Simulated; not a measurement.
**SiH3 (silyl radical) at 6 levels**

We compute a comparison of 6 runs (UHF/3-21G, U-r2SCAN/3-21G, UHSE06/3-21G, U-r2SCAN0/6-31G*, U-wB97M-V/6-31G*, UB3LYP/6-31G*) of SiH3 (silyl radical). 

Program for the calculation: unnamed code.

61 further runs of the same task are left out: 61 set aside as unsound or not needed.

### Step 1. The system as given

SiH3: 4 atoms, total charge 0, spin state doublet. SMILES: `[SiH3]`. The H2–Si1 distance was set to 3.621 Å, away from the relaxed value. At this shape a bond of the SMILES string is far longer than usual.

Bond lengths: Si1–H3 1.449 Å, Si1–H4 1.448 Å. Angles: H3–Si1–H4 115.3°.

### Step 2. The energy at UHF/3-21G (run 1)

The input, job.yaml:

```yaml
crystal:
  periodic: [false, false, false]
  atoms:
    - symbol: Si
      position_ang: [-0.364265, -1.039920, -1.946186]
    - symbol: H
      position_ang: [0.587110, 0.661780, 1.105640]
    - symbol: H
      position_ang: [-0.765785, -2.422610, -1.787706]
    - symbol: H
      position_ang: [-1.169535, -0.262310, -2.865036]
basis:
  gaussian: {orbitals: 3-21G.json}
hamiltonian: {xc: hf}
magnetization: {spin_polarized: true, initial_magnetization: 1}
accuracy: high
total_charge: 0
```

The basis set 3-21G is read from a file made from the Basis Set Exchange's data (not shown).

On the command line:

```sh
dft run job.yaml --threads 1 --pin off --max-ram 2610MiB --events-out events.jsonl --progress --plain --runs-dir runs
```

What it wrote:

```text
Warning: RAYON_NUM_THREADS=1 ignored (pool sized by the plan → 1); use --threads N
Functional definition: HF
  name "HF"
  exchange = exact_x
  correlation = 0
362 factors; integrals over basis functions are off by at most 3.1e-9 eV
mean field evaluation 1: about -7860.4122 eV, gradient 8.8e0 eV
mean field evaluation 2: about -7860.4125 eV, gradient 8.8e0 eV
mean field evaluation 4: about -7862.9644 eV, gradient 2.7e0 eV
mean field evaluation 8: about -7863.1724 eV, gradient 5.3e-1 eV
mean field evaluation 16: about -7863.3754 eV, gradient 1.3e-4 eV
mean field evaluation 32: about -7862.9505 eV, gradient 3.6e0 eV
mean field evaluation 64: about -7862.4131 eV, gradient 2.8e0 eV
mean field evaluation 96: about -7863.2086 eV, gradient 5.7e-1 eV
mean field -7863.46298835 eV, -288.9769347752 hartree, gradient 1.1e-8 eV, S^2 1.739359; 6 other end points of the search recorded, 0 dependent functions left out
reference -7863.46298835 eV, -288.9769347752 hartree; 9, 8 occupied and 10, 11 virtual orbitals, 362 factors
Total energy: -7863.46298835 eV, -288.9769347752 hartree
```

Run time: 0.16 s. Hardware: 1 thread of Arm Neoverse V2, shared host.

### Step 3. The energy at U-r2SCAN/3-21G (run 2)

The input, in.yaml:

```yaml
basis:
  gaussian: {orbitals: 3-21G.json}
crystal:
  periodic: [false, false, false]
  atoms:
    - {symbol: Si, position_ang: [-0.364265, -1.039920, -1.946186]}
    - {symbol: H, position_ang: [0.587110, 0.661780, 1.105640]}
    - {symbol: H, position_ang: [-0.765785, -2.422610, -1.787706]}
    - {symbol: H, position_ang: [-1.169535, -0.262310, -2.865036]}
magnetization: {spin_polarized: true, initial_magnetization: 1}
hamiltonian: {xc: r2scan}
accuracy: high
```

The basis set 3-21G is read from a file made from the Basis Set Exchange's data (not shown).

On the command line:

```sh
dft run in.yaml --threads 1 --pin off --max-ram 2610MiB --events-out events.jsonl --progress --plain --runs-dir runs
```

What it wrote:

```text
Warning: RAYON_NUM_THREADS=1 ignored (pool sized by the plan → 1); use --threads N
Functional definition: r2SCAN
  name "r2SCAN"
  parameter k0 = 0.174
  parameter k1 = 0.065
  parameter a1 = 4.9479
  exchange = r2scan_x(k0 = k0, k1 = k1, a1 = a1)
  correlation = r2scan_c
362 factors; integrals over basis functions are off by at most 3.1e-9 eV
mean field evaluation 1: about -7876.9301 eV, gradient 4.3e0 eV
mean field evaluation 2: about -7877.1776 eV, gradient 3.8e0 eV
mean field evaluation 4: about -7877.5882 eV, gradient 7.3e-1 eV
mean field evaluation 8: about -7877.6382 eV, gradient 1.3e-2 eV
mean field evaluation 16: about -7877.6382 eV, gradient 3.3e-5 eV
mean field evaluation 32: about -7877.5572 eV, gradient 3.0e-3 eV
mean field -7877.63815618 eV, -289.4978625849 hartree, gradient 5.8e-8 eV, S^2 1.335234; 4 other end points of the search recorded, 0 dependent functions left out
reference -7877.63815778 eV, -289.4978626437 hartree; 9, 8 occupied and 10, 11 virtual orbitals, 362 factors
Total energy: -7877.63815778 eV, -289.4978626437 hartree
```

Run time: 4.8 s. Hardware: 1 thread of Arm Neoverse V2, shared host; peak memory 0.17 GiB.

### Step 4. A single-point energy at UHSE06/3-21G (run 3)

The input, molecule.yaml:

```yaml
crystal:
  periodic: [false, false, false]
  atoms:
    - {symbol: Si, position_ang: [-0.364265, -1.039920, -1.946186]}
    - {symbol: H, position_ang: [0.587110, 0.661780, 1.105640]}
    - {symbol: H, position_ang: [-0.765785, -2.422610, -1.787706]}
    - {symbol: H, position_ang: [-1.169535, -0.262310, -2.865036]}
basis:
  gaussian: {orbitals: 3-21G.json}
accuracy: high
hamiltonian: {xc: {name: HSE06}}
magnetization: {spin_polarized: true, initial_magnetization: 1}
```

The basis set 3-21G is read from a file made from the Basis Set Exchange's data (not shown).

On the command line:

```sh
dft run molecule.yaml --threads 1 --pin off --max-ram 2610MiB --events-out events.jsonl --progress --plain --runs-dir runs
```

What it wrote:

```text
Warning: RAYON_NUM_THREADS=1 ignored (pool sized by the plan → 1); use --threads N
Functional definition: HSE06
  name "HSE06"
  parameter a = 0.25
  parameter omega = 0.11/bohr
  exchange = pbe_x - a*pbe_x_sr(omega) + a*exact_x_sr(omega)
  correlation = pbe_c
362 factors; integrals over basis functions are off by at most 3.1e-9 eV
71 factors; integrals over basis functions are off by at most 2.1e-9 eV
mean field evaluation 1: about -7874.6348 eV, gradient 3.8e0 eV
mean field evaluation 2: about -7875.0954 eV, gradient 2.5e0 eV
mean field evaluation 4: about -7875.2405 eV, gradient 4.7e-1 eV
mean field evaluation 8: about -7875.3292 eV, gradient 5.6e-2 eV
mean field evaluation 16: about -7875.3228 eV, gradient 2.6e-5 eV
mean field evaluation 32: about -7875.1552 eV, gradient 1.9e-4 eV
mean field -7875.32278155 eV, -289.4127741363 hartree, gradient 6.9e-8 eV, S^2 1.264180; 4 other end points of the search recorded, 0 dependent functions left out
reference -7875.32278417 eV, -289.4127742329 hartree; 9, 8 occupied and 10, 11 virtual orbitals, 362 factors
Total energy: -7875.32278417 eV, -289.4127742329 hartree
```

It took 2.4 s on 1 thread of Arm Neoverse V2, shared host; peak memory 0.11 GiB.

Runs 4 to 5 aren't shown in full; the table further down has their settings and results.

### Step 5. The energy at UB3LYP/6-31G(d) (spherical functions) (run 6)

Edit molecule.yaml of step 4 so:

```diff
@@ -8,5 +8,9 @@
 basis:
-  gaussian: {orbitals: 3-21G.json}
+  gaussian:
+    orbitals: 6-31G_st_-spherical.json
+magnetization:
+  spin_polarized: true
+  initial_magnetization: 1
+hamiltonian:
+  xc: {name: B3LYP}
 accuracy: high
-hamiltonian: {xc: {name: HSE06}}
-magnetization: {spin_polarized: true, initial_magnetization: 1}
```

The basis set 6-31G* is read from a file made from the Basis Set Exchange's data (not shown).

On the command line:

```sh
dft run molecule.yaml --threads 1 --pin off --max-ram 2610MiB --events-out events.jsonl --progress --plain --runs-dir runs
```

What it wrote:

```text
Warning: RAYON_NUM_THREADS=1 ignored (pool sized by the plan → 1); use --threads N
Functional definition: B3LYP
  name "B3LYP"
  parameter a0 = 0.2
  parameter ax = 0.72
  parameter ac = 0.81
  exchange = (1 - a0 - ax)*slater_x + ax*b88_x + a0*exact_x
  correlation = (1 - ac)*vwn_rpa_c + ac*lyp_c
437 factors; integrals over basis functions are off by at most 4.8e-9 eV
mean field evaluation 1: about -7920.4503 eV, gradient 5.4e0 eV
mean field evaluation 2: about -7920.9074 eV, gradient 3.5e0 eV
mean field evaluation 4: about -7921.1119 eV, gradient 4.6e-1 eV
mean field evaluation 8: about -7921.1473 eV, gradient 2.8e-1 eV
mean field evaluation 16: about -7921.1719 eV, gradient 2.3e-3 eV
mean field evaluation 32: about -7921.1719 eV, gradient 2.2e-8 eV
mean field -7921.17188254 eV, -291.0976975202 hartree, gradient 2.2e-8 eV, S^2 1.105469; 3 other end points of the search recorded, 0 dependent functions left out
reference -7921.17191691 eV, -291.0976987835 hartree; 9, 8 occupied and 15, 16 virtual orbitals, 437 factors
Total energy: -7921.17191691 eV, -291.0976987835 hartree
```

Run time: 3.9 s. Hardware: 1 thread of Arm Neoverse V2, shared host; peak memory 0.11 GiB.

### Step 6. The series

| run | level | energy (Eh) | ⟨S²⟩ | wall time |
| --- | --- | --- | --- | --- |
| 1 | UHF/3-21G | -288.976935 | 1.739 | 0.16 s |
| 2 | U-r2SCAN/3-21G | -289.497863 | 1.335 | 4.8 s |
| 3 | UHSE06/3-21G | -289.412774 | 1.264 | 2.4 s |
| 4 | U-r2SCAN0/6-31G* (spherical functions) | -291.039745 | 1.325 | 6.6 s |
| 5 | U-wB97M-V/6-31G* (spherical functions) | -291.034189 | 0.811 | 48 s |
| 6 | UB3LYP/6-31G* (spherical functions) | -291.097699 | 1.105 | 3.9 s |

### Step 7. Results

| quantity | value |
| --- | --- |
| run 6: total energy | -291.09770 Eh |
| run 6: ⟨S²⟩ | 1.105 |

Totals of different functionals can't be ranked against each other. Spin contamination of the reference: run 1 ⟨S²⟩ = 1.74, run 2 ⟨S²⟩ = 1.34, run 4 ⟨S²⟩ = 1.33, run 3 ⟨S²⟩ = 1.26, run 6 ⟨S²⟩ = 1.11. Where it is this large, the reference is a mixture of spin states, and values that rest on it are in doubt. All runs together took 66 s, the longest 48 s.
